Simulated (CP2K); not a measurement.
**DFTB2 run of HNCO (isocyanic acid)**

Aim: the energy change on altering one bond length of HNCO (isocyanic acid) at DFTB2, from 2 runs. 

The results are computed with CP2K 2026.2.

6 further runs of the same task are left out: 5 that didn't finish, 1 set aside as unsound or not needed.

**1. The system as given**

The species is HNCO (4 atoms), meant as a singlet with charge 0. SMILES: `N=C=O`. Geometry: relaxed at PBE0-D4/def2-TZVP.

Bond lengths: N1–C2 1.208 Å, C2–O3 1.161 Å, N1–H4 1.004 Å. Angles: N1–C2–O3 173.0°, C2–N1–H4 125.4°.

**2. The energy at DFTB2**

Input file calc.inp:

```
&global
  project calc
  run_type ENERGY
  print_level MEDIUM
&end

&force_eval
  method QS
  &dft
    &qs
      method DFTB
      eps_default 1.0E-10
      &dftb
        self_consistent T
        &parameter
          param_file_path DFTB/scc
          param_file_name scc_parameter
          uff_force_field uff_table
        &end
      &end
    &end
    &poisson
      periodic NONE
      poisson_solver ANALYTIC
    &end
    &scf
      scf_guess ATOMIC
      eps_scf 1.0E-07
      max_scf 40
      &ot
        minimizer CG
        preconditioner FULL_SINGLE_INVERSE
      &end
      &outer_scf
        eps_scf 1.0E-07
        max_scf 10
      &end
    &end
    &print
      &moments
        periodic F
        reference COM
        max_moment 1
      &end
      &mo_cubes
        nlumo 3
        nhomo -1
        write_cube F
      &end
      &hirshfeld OFF
      &end
    &end
  &end
  &subsys
    &cell
      abc 10.9 9.1 8.8
      periodic NONE
    &end
    &coord
      N      0.505000    -0.390800    -0.422600
      C     -0.462300     0.160800     0.046400
      O     -1.461800     0.645200     0.383400
      H      1.419000    -0.415200    -0.007200
    &end
    &topology
      &center_coordinates
      &end
    &end
  &end
&end
```

Run with:

```bash
$ OMP_NUM_THREADS=1 cp2k.psmp calc.inp > calc.out
```

Output:

```text
CP2K| version string:                                       CP2K version 2026.2
[...]
 GLOBAL| Method name                                                        CP2K
[...]
 GLOBAL| Run type                                                         ENERGY
[...]
                             - Atoms:                                          4
[...]
                             - Spherical basis functions:                     13
[...]
 Number of electrons:                                                         16
[...]
     1 OT CG       0.80E-01    0.0     0.41623166        -6.3123857142 -6.31E+00
[...]
    22 OT CG       0.93E-01    0.0     0.00000004        -7.7875701178 -5.15E-14
  *** SCF run converged in    22 steps ***
[...]
 TB_DIPOLE| Moment [Debye]          1.46516958      -0.16502025       0.44795816
 TB_DIPOLE| Derivative [a.u.]       0.00000000       0.00000000       0.00000000
 *** WARNING in qs_scf_post_tb.F:608 :: Printing of MO cube files not ***
 *** implemented for TB methods.                                      ***
 ENERGY| Total FORCE_EVAL ( QS ) energy [hartree]             -7.787570117818575
[...]
```

Wall time 0.52 s (1 thread of Arm Neoverse V1, shared host).

**3. The distorted shape**

Input file gas.inp:

```
&GLOBAL
   PROJECT gas
   RUN_TYPE ENERGY
   PRINT_LEVEL MEDIUM
&END

&FORCE_EVAL
   METHOD QS
   &DFT
      ! Quickstep
      &QS
         METHOD DFTB
         EPS_DEFAULT 1.0E-10
         &DFTB
            SELF_CONSISTENT T
            &PARAMETER
               PARAM_FILE_PATH DFTB/scc
               PARAM_FILE_NAME scc_parameter
               UFF_FORCE_FIELD uff_table
            &END
         &END
      &END
      &POISSON
         PERIODIC NONE
         POISSON_SOLVER ANALYTIC
      &END
      ! self-consistent field
      &SCF
         SCF_GUESS ATOMIC
         EPS_SCF 1.0E-07
         MAX_SCF 40
         &OT
            MINIMIZER CG
            PRECONDITIONER FULL_SINGLE_INVERSE
         &END
         &OUTER_SCF
            EPS_SCF 1.0E-07
            MAX_SCF 10
         &END
      &END
      ! extra output
      &PRINT
         &MOMENTS
            PERIODIC F
            REFERENCE COM
            MAX_MOMENT 1
         &END
         &MO_CUBES
            NLUMO 3
            NHOMO -1
            WRITE_CUBE F
         &END
         &HIRSHFELD OFF
         &END
      &END
   &END
   ! structure
   &SUBSYS
      ! box in angstrom
      &CELL
         ABC 12 9.1 8.9
         PERIODIC NONE
      &END
      &COORD
         N     -0.591815    -0.361520    -0.921087
         C     -1.559115     0.190080    -0.452087
         O     -2.558615     0.674480    -0.115087
         H      1.419000    -0.415200    -0.007200
      &END
      &TOPOLOGY
         &CENTER_COORDINATES
         &END
      &END
   &END
&END
```

Run with:

```bash
$ OMP_NUM_THREADS=1 cp2k.psmp -i gas.inp -o gas.out
```

Output:

```text
CP2K| version string:                                       CP2K version 2026.2
[...]
 GLOBAL| Method name                                                        CP2K
[...]
 GLOBAL| Run type                                                         ENERGY
[...]
                             - Atoms:                                          4
[...]
                             - Spherical basis functions:                     13
[...]
 Number of electrons:                                                         16
[...]
     1 OT CG       0.80E-01    0.0     0.28505475        -6.3778126270 -6.38E+00
[...]
    36 OT CG       0.13E+00    0.0     0.00000009        -7.6101263809 -2.11E-13
  *** SCF run converged in    36 steps ***
[...]
 TB_DIPOLE| Moment [Debye]          0.88578601       0.12379896       0.65711368
 TB_DIPOLE| Derivative [a.u.]       0.00000000       0.00000000       0.00000000
 *** WARNING in qs_scf_post_tb.F:608 :: Printing of MO cube files not ***
 *** implemented for TB methods.                                      ***
 ENERGY| Total FORCE_EVAL ( QS ) energy [hartree]             -7.610126380940066
[...]
```

It took 0.64 s on 1 thread of Arm Neoverse V1, shared host.

**4. What came out**

At DFTB2:

| quantity | value |
| --- | --- |
| first shape: total energy | -7.78757 Eh |
| first shape: dipole moment (from atomic charges alone) | 1.54 D |
| distorted shape: total energy | -7.61013 Eh |
| distorted shape: dipole moment (from atomic charges alone) | 1.11 D |
| energy change with the N1–H4 bond stretched from 1.004 to 2.209 Å | 4.828 eV |

**Reading.** One bond (distorted shape) is far stretched, which a spin-restricted single reference describes badly. With the N1–H4 bond stretched from 1.004 to 2.209 Å the energy rises by 4.83 eV (466 kJ/mol). The first shape isn't relaxed at this level, so the change isn't measured from a minimum. A restricted reference can't describe the breaking bond well at this length. The dipole (first shape) comes from point charges on the atoms alone, without atomic dipoles, so it is partial. The dipole (distorted shape) comes from point charges on the atoms alone, without atomic dipoles, so it is partial.
